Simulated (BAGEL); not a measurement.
**C2H3Cl2N (SMILES [H]/N=C/C(Cl)Cl): B3LYP/def2-SVP (density fitting with qzvpp-jkfit)**

Aim: the energy change on altering one bond length of C2H3Cl2N at B3LYP/def2-SVP (density fitting with qzvpp-jkfit), from 2 runs. 

The calculation is run with BAGEL 1.2.2.

2 further runs of the same task are left out: 2 that didn't finish.

**1. The structure to begin with**

C2H3Cl2N has 8 atoms, charge 0, and is taken as a singlet. SMILES: `[H]/N=C/C(Cl)Cl`. Geometry: relaxed at GFN2-xTB. This is one conformer, not always the lowest.

Bond lengths: N1–C2 1.251 Å, C2–C3 1.493 Å, C3–Cl4 1.778 Å, C3–Cl5 1.779 Å, N1–H6 1.017 Å, C2–H7 1.095 Å, C3–H8 1.091 Å. Angles: N1–C2–C3 118.5°, C2–C3–Cl4 109.0°, C2–C3–Cl5 108.9°, Cl4–C3–Cl5 110.0°, N1–C2–H7 127.0°, C3–C2–H7 114.5°, C2–N1–H6 116.1°, C2–C3–H8 111.7°, Cl4–C3–H8 108.6°, Cl5–C3–H8 108.6°.

**2. A single-point energy at B3LYP/def2-SVP (density fitting with qzvpp-jkfit)**

input.json

```json
{ "bagel": [

{
  "title": "molecule",
  "basis": "svp",
  "df_basis": "qzvpp-jkfit",
  "angstrom": true,
  "geometry": [
    { "atom": "N", "xyz": [       1.087350,      -0.527670,       1.033750 ] },
    { "atom": "C", "xyz": [       0.215170,       0.214410,       0.531000 ] },
    { "atom": "C", "xyz": [      -0.399460,      -0.188000,      -0.769240 ] },
    { "atom": "Cl", "xyz": [      -2.152090,      -0.387770,      -0.544200 ] },
    { "atom": "Cl", "xyz": [      -0.082420,       1.080910,      -1.974590 ] },
    { "atom": "H", "xyz": [       1.482960,      -0.218650,       1.917920 ] },
    { "atom": "H", "xyz": [      -0.165750,       1.155480,       0.941860 ] },
    { "atom": "H", "xyz": [       0.014250,      -1.128710,      -1.136500 ] }
  ]
},

{
  "title": "ks",
  "xc_func": "b3lyp"
},

{
  "title": "print",
  "file": "orbitals.molden",
  "orbitals": true
}

]}
```

Run with:

```bash
$ BAGEL_NUM_THREADS=1 BAGEL input.json > input.out
```

Output:

```text
* using 1 threads per process

  ===============================================================
  ===============================================================

  *** Geometry ***

  { "atom" : "N", "xyz" : [      2.054794,     -0.997152,      1.953504 ] },
  { "atom" : "C", "xyz" : [      0.406612,      0.405176,      1.003445 ] },
  { "atom" : "C", "xyz" : [     -0.754870,     -0.355269,     -1.453653 ] },
  { "atom" : "Cl", "xyz" : [     -4.066861,     -0.732779,     -1.028389 ] },
  { "atom" : "Cl", "xyz" : [     -0.155751,      2.042624,     -3.731434 ] },
  { "atom" : "H", "xyz" : [      2.802388,     -0.413189,      3.624344 ] },
  { "atom" : "H", "xyz" : [     -0.313222,      2.183541,      1.779857 ] },
  { "atom" : "H", "xyz" : [      0.026929,     -2.132953,     -2.147674 ] },

  Number of auxiliary basis functions:      537

  Since a DF basis is specified, we compute 2- and 3-index integrals:
    o Being stored without compression. Storage requirement is 0.037 GB

  Number of basis functions:       93
  Number of electrons      :       56

    * METHOD: MOLECULE                             0.26

  *** Kohn-Sham DFT ***

    * Removing 15982 points whose weight is below 1.00e-10
    * Grid points: 103266

  === Nuclear Repulsion ===
   265.1695482590

       - DIIS with orbital gradients will be used.

  === KS iteration (b3lyp / svp) ===
      0      -1011.99757721          0.12199245           0.42
      1       -934.68871440          0.21725417           0.48
      2       -998.59933303          0.13266681           0.44
      3       -997.44965185          0.20134390           0.47
      4      -1051.14649014          0.04884192           0.53
      5      -1042.88714307          0.08759617           0.56
      6      -1050.30806393          0.04462089           0.43
      7      -1052.37450693          0.02051145           0.39
      8      -1052.66727340          0.01300958           0.39
      9      -1052.72637479          0.00965114           0.39
     10      -1052.77095252          0.00257936           0.39
     11      -1052.77445023          0.00101259           0.38
     12      -1052.77503582          0.00034022           0.39
     13      -1052.77512480          0.00005698           0.38
     14      -1052.77512717          0.00001216           0.40
     15      -1052.77512725          0.00000151           0.38
     16      -1052.77512725          0.00000123           0.38
     17      -1052.77512725          0.00000022           0.38
     18      -1052.77512725          0.00000010           0.38
     19      -1052.77512725          0.00000003           0.39
     20      -1052.77512725          0.00000001           0.39
     21      -1052.77512725          0.00000000           0.39
    * SCF iteration converged.

    * Permanent dipole moment:
           (   -0.207099,    -0.232448,    -0.535127) a.u.

    * METHOD: KS                                   9.66

    * METHOD: PRINT                                0.02

  ===============================================================
```

It took 10 s on 1 thread of Arm Neoverse V2, shared host; peak memory 0.47 GiB.

**3. The distorted shape at the same level**

input.json

```json
{ "bagel" : [

{
  "title" : "molecule",
  "basis" : "svp",
  "df_basis" : "qzvpp-jkfit",
  "angstrom" : true,
  "geometry" : [
    { "atom" : "N", "xyz" : [    1.824889,   -0.044789,    2.594001 ] },
    { "atom" : "C", "xyz" : [    0.952709,    0.697291,    2.091251 ] },
    { "atom" : "C", "xyz" : [   -0.399460,   -0.188000,   -0.769240 ] },
    { "atom" : "Cl", "xyz" : [   -2.152090,   -0.387770,   -0.544200 ] },
    { "atom" : "Cl", "xyz" : [   -0.082420,    1.080910,   -1.974590 ] },
    { "atom" : "H", "xyz" : [    2.220499,    0.264231,    3.478171 ] },
    { "atom" : "H", "xyz" : [    0.571789,    1.638361,    2.502111 ] },
    { "atom" : "H", "xyz" : [    0.014250,   -1.128710,   -1.136500 ] }
  ]
},
{
  "title" : "ks",
  "xc_func" : "b3lyp"
},
{
  "title" : "print",
  "file" : "orbitals.molden",
  "orbitals" : true
}

]}
```

Run with:

```bash
$ BAGEL_NUM_THREADS=1 BAGEL input.json > input.out
```

Output:

```text
* using 1 threads per process

  ===============================================================
  ===============================================================

  *** Geometry ***

  { "atom" : "N", "xyz" : [      3.448540,     -0.084639,      4.901951 ] },
  { "atom" : "C", "xyz" : [      1.800359,      1.317689,      3.951892 ] },
  { "atom" : "C", "xyz" : [     -0.754870,     -0.355269,     -1.453653 ] },
  { "atom" : "Cl", "xyz" : [     -4.066861,     -0.732779,     -1.028389 ] },
  { "atom" : "Cl", "xyz" : [     -0.155751,      2.042624,     -3.731434 ] },
  { "atom" : "H", "xyz" : [      4.196135,      0.499324,      6.572791 ] },
  { "atom" : "H", "xyz" : [      1.080525,      3.096054,      4.728305 ] },
  { "atom" : "H", "xyz" : [      0.026929,     -2.132953,     -2.147674 ] },

  Number of auxiliary basis functions:      537

  Since a DF basis is specified, we compute 2- and 3-index integrals:
    o Being stored without compression. Storage requirement is 0.037 GB

  Number of basis functions:       93
  Number of electrons      :       56

    * METHOD: MOLECULE                             0.25

  *** Kohn-Sham DFT ***

    * Removing 13347 points whose weight is below 1.00e-10
    * Grid points: 105901

  === Nuclear Repulsion ===
   223.7113723207

       - DIIS with orbital gradients will be used.

  === KS iteration (b3lyp / svp) ===
      0       -982.87610600          0.09177764           0.38
      1       -819.29785927          0.19274977           0.38
      2       -884.45416769          0.10671064           0.40
      3       -937.44062490          0.12552319           0.42
      4      -1013.76188120          0.11415987           0.46
      5      -1042.02159602          0.06967901           0.48
      6      -1035.57427579          0.07763070           0.38
      7      -1042.38024211          0.06744133           0.37
      8      -1001.89508052          0.09372931           0.37
      9      -1043.52421237          0.06662911           0.37
     10      -1048.58283855          0.04924039           0.37
     11      -1049.12919474          0.05531636           0.38
     12      -1049.33061850          0.03811397           0.39
     13      -1051.80424935          0.03142464           0.39
     14      -1047.93887749          0.05691640           0.39
     15      -1052.41928496          0.01186870           0.38
     16      -1052.31499094          0.01745332           0.39
     17      -1052.60206484          0.00166155           0.39
     18      -1052.60420446          0.00105453           0.38
     19      -1052.60461768          0.00075297           0.37
     20      -1052.60515461          0.00023593           0.36
     21      -1052.60512969          0.00028459           0.37
     22      -1052.60516824          0.00012387           0.37
     23      -1052.60518676          0.00005346           0.37
     24      -1052.60519014          0.00001512           0.37
     25      -1052.60519044          0.00000546           0.37
     26      -1052.60519044          0.00000690           0.37
     27      -1052.60519047          0.00000117           0.37
     28      -1052.60519047          0.00000089           0.38
     29      -1052.60519047          0.00000047           0.38
     30      -1052.60519047          0.00000018           0.38
     31      -1052.60519047          0.00000020           0.38
     32      -1052.60519047          0.00000003           0.38
     33      -1052.60519047          0.00000006           0.38
     34      -1052.60519047          0.00000002           0.38
     35      -1052.60519047          0.00000001           0.38
    * SCF iteration converged.

    * Permanent dipole moment:
           (   -0.420309,    -0.348800,    -0.961785) a.u.

    * METHOD: KS                                  14.29

    * METHOD: PRINT                                0.02

  ===============================================================
```

It took 15 s on 1 thread of Arm Neoverse V2, shared host; peak memory 0.49 GiB.

**4. Summary of results**

Level: B3LYP/def2-SVP (density fitting with qzvpp-jkfit).

| quantity | value |
| --- | --- |
| first shape: total energy | -1052.77513 Eh |
| first shape: dipole moment | 1.57 D |
| first shape: HOMO energy | -7.67 eV |
| first shape: LUMO energy | -1.02 eV |
| first shape: HOMO–LUMO gap | 6.65 eV |
| distorted shape: total energy | -1052.60519 Eh |
| distorted shape: dipole moment | 2.81 D |
| distorted shape: HOMO energy | -5.52 eV |
| distorted shape: LUMO energy | -3.66 eV |
| distorted shape: HOMO–LUMO gap | 1.86 eV |
| energy change with the C2–C3 bond stretched from 1.493 to 3.285 Å | 4.624 eV |

One bond (distorted shape) is far stretched, which a spin-restricted single reference describes badly; a broken-symmetry solution may lie lower. With the C2–C3 bond stretched from 1.493 to 3.285 Å the energy rises by 4.62 eV (446 kJ/mol). The first shape isn't relaxed at this level, so the change isn't measured from a minimum. A restricted reference can't describe the breaking bond well at this length.
